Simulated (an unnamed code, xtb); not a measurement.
# Relative energy of two isomers of C4H8NP

We compare a, `CC1=C(C)P1N`, a singlet, with b, `CCN(C)C#P`, a singlet. Both are isolated molecules in the gas phase, relaxed with r2SCAN-D4/def2-SVP; the shapes shown needn't be the lowest conformers.

a (Å):

```yaml
atoms:
  - { symbol: C, position_ang: [0.7121, 0.1532, 1.1927] }
  - { symbol: C, position_ang: [0.9686, -1.2865, 0.9590] }
  - { symbol: C, position_ang: [0.4717, -2.5073, 1.0954] }
  - { symbol: C, position_ang: [-0.6983, -3.2782, 1.5759] }
  - { symbol: N, position_ang: [1.7575, -2.4480, -1.4623] }
  - { symbol: P, position_ang: [2.0903, -2.5200, 0.2427] }
  - { symbol: H, position_ang: [-0.2428, 0.3237, 1.7157] }
  - { symbol: H, position_ang: [0.6876, 0.6982, 0.2348] }
  - { symbol: H, position_ang: [1.5251, 0.6019, 1.7874] }
  - { symbol: H, position_ang: [-1.1802, -3.8100, 0.7385] }
  - { symbol: H, position_ang: [-0.3874, -4.0509, 2.2986] }
  - { symbol: H, position_ang: [-1.4534, -2.6326, 2.0538] }
  - { symbol: H, position_ang: [0.7842, -2.3508, -1.7524] }
  - { symbol: H, position_ang: [2.2220, -3.1727, -2.0061] }
```

b (Å):

```xyz
14

C     0.2297   -0.1924    0.4385
C     1.2620   -1.2234    0.8761
C    -0.1007   -3.2608    1.4027
C     1.1199   -3.0687   -0.6646
N     0.8813   -2.6028    0.5513
P     1.4293   -3.6200   -2.1037
H     0.5733    0.8239    0.6865
H    -0.7397   -0.3492    0.9374
H     0.0715   -0.2465   -0.6499
H     2.2304   -1.0308    0.3887
H     1.4295   -1.1771    1.9665
H    -0.1107   -4.3350    1.1763
H     0.1794   -3.1225    2.4591
H    -1.1207   -2.8617    1.2508
```

Which of the two would you expect CCSD(T)/def2-SVP + ΔMP2/def2-TZVPP electronic energies to favour?

Not settled: CCSD(T)/def2-SVP + ΔMP2/def2-TZVPP gives E(b) − E(a) = +24.2 kJ/mol, but this leans on the basis-set step: CCSD(T) alone gives −21.1 kJ/mol.

Level by level:

| level | geometry | E(b) − E(a) (kJ/mol) | departure from the last row (kJ/mol) | job, with rough time for the two |
| --- | --- | --- | --- | --- |
| GFN2-xTB | GFN2-xTB | −32.1 | −56.4 | optimisation |
| HF/STO-3G | GFN2-xTB | −11.1 | −35.3 | single point, 0.88 s |
| r2SCAN-D4/def2-SVP//GFN2-xTB | GFN2-xTB | −5.1 | −29.3 | single point, 4.9 s |
| r2SCAN-D4/def2-SVP | r2SCAN-D4/def2-SVP | +7.0 | −17.2 | optimisation, 1.7 min |
| HF/def2-SVP | r2SCAN-D4/def2-SVP | +6.9 | −17.4 | part of the CCSD(T) run |
| MP2/def2-SVP | r2SCAN-D4/def2-SVP | −16.6 | −40.8 | part of the CCSD(T) run |
| CCSD(T)/def2-SVP | r2SCAN-D4/def2-SVP | −21.1 | −45.3 | single point |
| CCSD(T)/def2-SVP + ΔMP2/def2-TZVPP | r2SCAN-D4/def2-SVP | +24.2 |  | single point, 100 s |

As drawn, b has 3 C–N, 1 C≡P, 2 C–H in place of 1 C–C, 1 C=C, 2 C–P, 1 N–P, 2 N–H. Structure a has a 3-membered ring, b no ring.

GFN2-xTB, HF/STO-3G, r2SCAN-D4/def2-SVP//GFN2-xTB, MP2/def2-SVP, CCSD(T)/def2-SVP put the two in the other order. The largest departure from CCSD(T)/def2-SVP + ΔMP2/def2-TZVPP is that of GFN2-xTB, 56.4 kJ/mol. The last row adds to CCSD(T) the change of the MP2 difference between the two basis sets, here +45.3 kJ/mol, a large step that makes the value less sure.

With thermal terms from frequencies at re-optimised GFN2-xTB minima (ideal gas, soft modes damped towards free rotors, one conformer each, 298.15 K, 1 atm): on the last row, ΔE + ΔZPE = +33.7, ΔH = +31.5, ΔG = +35.8 kJ/mol.

The correlated steps freeze 10 core orbitals. Codes used: unnamed code, xtb 6.7.1; the last row on 2 threads of Intel(R) Xeon(R) Processor @ 2.70GHz on a shared host.
